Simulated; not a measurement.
CH2Cl2, charge -1, doublet, at the geometry of the source list (a state made from the parent by changing its charge; the spin is typed, not shown lowest) (a gas-phase anion, which may not be bound at this level); RPA/cc-pVTZ.

The program was given this input:
Input:
```yaml
crystal:
  periodic: [false, false, false]
  atoms:
    - {symbol: Cl, position_ang: [-1.44920000, 0.86250000, -0.04120000]}
    - {symbol: C, position_ang: [-0.00220000, -0.15550000, 0.00900000]}
    - {symbol: Cl, position_ang: [1.47330000, 0.81980000, -0.05570000]}
    - {symbol: H, position_ang: [-0.00570000, -0.71150000, 0.94580000]}
    - {symbol: H, position_ang: [-0.01620000, -0.81530000, -0.85780000]}
basis:
  gaussian:
    orbitals: cc-pVTZ
total_charge: -1
magnetization: {spin_polarized: true, initial_magnetization: 1}
correlation: {method: rpa}
```

Output, abridged:

```
Functional definition: HF
729 factors; integrals over basis functions are off by at most 1.0e-3 eV
mean field evaluation 1: about -26066.0084 eV, gradient 1.6e1 eV
mean field evaluation 2: about -26066.0273 eV, gradient 1.6e1 eV
mean field evaluation 4: about -26067.5754 eV, gradient 1.8e0 eV
mean field evaluation 8: about -26067.6174 eV, gradient 7.4e-2 eV
mean field evaluation 16: about -26067.1606 eV, gradient 4.0e0 eV
mean field evaluation 32: about -26066.6616 eV, gradient 5.6e0 eV
a density is far from that of the atoms, so the factors are made again for it
762 factors; integrals over basis functions are off by at most 9.8e-4 eV
mean field evaluation 64: about -26067.6141 eV, gradient 2.1e-1 eV
mean field -26067.61767614 eV, -957.9672803322 hartree, gradient 1.4e-6 eV, S^2 0.758640; 7 other end points of the search recorded, 0 dependent functions left out
11 core orbitals not correlated
reference -26067.61767614 eV, -957.9672803322 hartree; 11, 10 occupied and 104, 105 virtual orbitals, 762 factors
Total energy: -26086.22352612 eV, -958.6510327074 hartree
```
